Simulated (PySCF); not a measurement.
# How long do these jobs take?

Single jobs in PySCF with density fitting, those on clusters of several parts including the runs of the parts alone, on shared hosts, each launched as `OMP_NUM_THREADS=1 python cluster_run.py task.json out`; times are rough.

```json
{"system (of a reaction: its main species)": "fluoroform and acetonitrile", "parts or species": "2", "job": "spin-spin couplings, B3LYP/pcJ-1", "basis functions": "229", "threads × CPU": "1 × AMD EPYC 9R45 96-Core", "wall time": "25 s", "peak memory (GiB)": "0.92"}
{"system (of a reaction: its main species)": "ammonium and methanol", "parts or species": "2", "job": "spin-spin couplings, B3LYP/pcJ-1", "basis functions": "161", "threads × CPU": "1 × AMD EPYC 9R45 96-Core", "wall time": "7.4 s", "peak memory (GiB)": "0.77"}
{"system (of a reaction: its main species)": "methane and hydrogen cyanide", "parts or species": "2", "job": "spin-spin couplings, B3LYP/pcJ-1", "basis functions": "131", "threads × CPU": "1 × AMD EPYC 9R45 96-Core", "wall time": "5.1 s", "peak memory (GiB)": "0.64"}
{"system (of a reaction: its main species)": "borane and methylamine", "parts or species": "2", "job": "NMR shieldings, PBE0/pcSseg-2, charges and field gradients", "basis functions": "220", "threads × CPU": "1 × AMD EPYC 9R45 96-Core", "wall time": "14 s", "peak memory (GiB)": "0.94"}
{"system (of a reaction: its main species)": "C2H6GeO3", "parts or species": "1", "job": "core levels, SCAN, 5 core holes", "basis functions": "158", "threads × CPU": "1 × AMD EPYC 9R45 96-Core", "wall time": "21 s", "peak memory (GiB)": "0.58"}
```

```tsv
system (of a reaction: its main species)	parts or species	job	basis functions	threads × CPU
Li+ and 3 × water	4	core levels, SCAN, 3 core holes	112	1 × AMD EPYC 9R45 96-Core
Li+ and 4 × hydrogen fluoride	5	vibrations by differences of gradients, PBE0-D3(BJ)/def2-SVPD	136	1 × AMD EPYC 9R45 96-Core
Li+ and 2 × ammonia	3	interaction energy with counterpoise and decomposition, PBE0-D3(BJ)/def2-TZVPD	145	1 × AMD EPYC 9R45 96-Core
```

(1) Estimate wall time and peak memory of the jobs in the second table.

Results:

(1) Li+ and 3 × water, core levels: 8.2 s, 0.48 GiB; Li+ and 4 × hydrogen fluoride, vibrations by differences of gradients: 3.1 min, 0.61 GiB; Li+ and 2 × ammonia, interaction energy with counterpoise and decomposition: 4 s, 0.54 GiB.
